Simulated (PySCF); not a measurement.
PySCF input:

```python
from pyscf import gto, scf, mp, cc as ccmod

mol = gto.M(
    atom='''
    C    -0.07275672    1.12916893    0.00212857
    S    -0.04234019   -0.64860717   -0.00102657
    H     1.30459006   -0.82487224   -0.00447189
    H    -1.11267682    1.44681760    0.00510357
    H     0.46310493    1.48883727    0.88953771
    H     0.45896518    1.49191853   -0.88651564
    ''',
    basis='cc-pvdz',
    charge=1,
    spin=1,
    verbose=4,
)

mf = scf.UHF(mol)
mf.conv_tol = 1e-10
mf.max_cycle = 100
mf.kernel()
mo, _, stable, _ = mf.stability(return_status=True)
if not stable:
    mf.kernel(mf.make_rdm1(mo, mf.mo_occ))
mp2 = mp.MP2(mf, frozen=6).run()
cc = ccmod.CCSD(mf, frozen=6)
cc.max_cycle = 100
cc.kernel()
et = cc.ccsd_t()
print(f'E(CCSD(T)) = {cc.e_tot + et:.9f}')
```

Task: Which total energy does the run end on?

Result: -437.72195 Eh (CCSD(T)/cc-pVDZ).
